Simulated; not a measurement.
Debugging a single point in a Gaussian basis of C₅H₉, SMILES C=C(C)[CH]C (the DFT code, driven from Python).

Script `c5h9_energy.py`:
```python
'''Single point of C5H9 in a Gaussian basis.'''

from pathlib import Path

import dft as az

GEOMETRY = '''
C     0.66190    1.71520    0.19470
C     0.50810    0.38630    0.17130
C     1.36420   -0.45630   -0.73330
C    -0.54870   -0.24950    1.03010
C    -1.77880   -0.62480    0.21410
H     1.41040    2.19900   -0.42590
H     0.04060    2.33510    0.83460
H     2.43480   -0.32380   -0.46940
H     1.10710   -1.53190   -0.63240
H     1.20740   -0.15320   -1.79010
H    -0.14080   -1.14070    1.55350
H    -2.19830    0.27700   -0.28020
H    -2.54980   -1.05090    0.88890
H    -1.51810   -1.38160   -0.55610
'''

system = az.Crystal.molecule()
for line in GEOMETRY.strip().splitlines():
    symbol, *xyz = line.split()
    system = system.atom(symbol, [float(v) for v in xyz])

calculation = system.calculation()
calculation = calculation.basis(gaussian='def2-SVPD')
calculation = calculation.functional('revpbe0')
calculation = calculation.spin('collinear', total=1)
calculation = calculation.basis(500)
calculation = calculation.orbitals()
result = calculation.run(threads=1, runs_dir='out')
summary = result.report

print('reference energy %16.6f eV' % summary['reference_energy_ev'])
print('total energy     %16.6f eV' % summary['free_energy_ev'])
print('occupied orbitals outside the frozen core (up, down):', summary['n_occupied'], ' frozen:', summary['n_frozen'], ' virtual:', summary['n_virtual'])

lines = Path(summary['orbitals_path']).read_text().splitlines()
field_of = lambda key: [line.split('=')[1].strip() for line in lines if line.startswith(key)]
orbitals = [(27.211386 * float(e), s, float(n)) for e, s, n in zip(field_of('Ene='), field_of('Spin='), field_of('Occup='))]
homo = max(e for e, _, n in orbitals if n > 0.5)
lumo = min(e for e, _, n in orbitals if n < 0.5)
print(f'HOMO {homo:.3f} eV, LUMO {lumo:.3f} eV, gap {lumo - homo:.3f} eV')
```

```console
$ python c5h9_energy.py
Traceback (most recent call last):
  File "c5h9_energy.py", line 35, in <module>
    result = calculation.run(threads=1, runs_dir='out')
  ...
dft.RefusalError: invalid value for `basis.gaussian`: such a run doesn't read basis.ecutwfc; remove what it names
$ echo $?
1
```
(Library frames cut from the traceback.)

Find the fault and give the corrected script.

The fault: a plane-wave cutoff beside a Gaussian basis. The correction:

```diff
--- before
+++ after
@@ -32,3 +32,2 @@
 calculation = calculation.spin('collinear', total=1)
-calculation = calculation.basis(500)
 calculation = calculation.orbitals()
```

The mended script runs so:

Running `python c5h9_energy.py` prints:
```text
reference energy     -5323.813573 eV
total energy         -5323.813573 eV
occupied orbitals outside the frozen core (up, down): [20, 19]  frozen: 0  virtual: [152, 153]
HOMO -6.430 eV, LUMO -1.439 eV, gap 4.990 eV
```

Total energies depend on the basis set; only differences at equal settings carry meaning. The geometry is a force-field or estimated start, not a minimum of this method, and the basis set is short of its limit. Levels such as HOMO and LUMO are orbital energies: with these approximate functionals they aren't the ionisation energy and electron affinity, and their gap isn't the fundamental gap. Finished in 9.9 s on 1 thread of AMD EPYC 9B14 (Zen 4), on a shared host, peak memory 0.53 GiB.
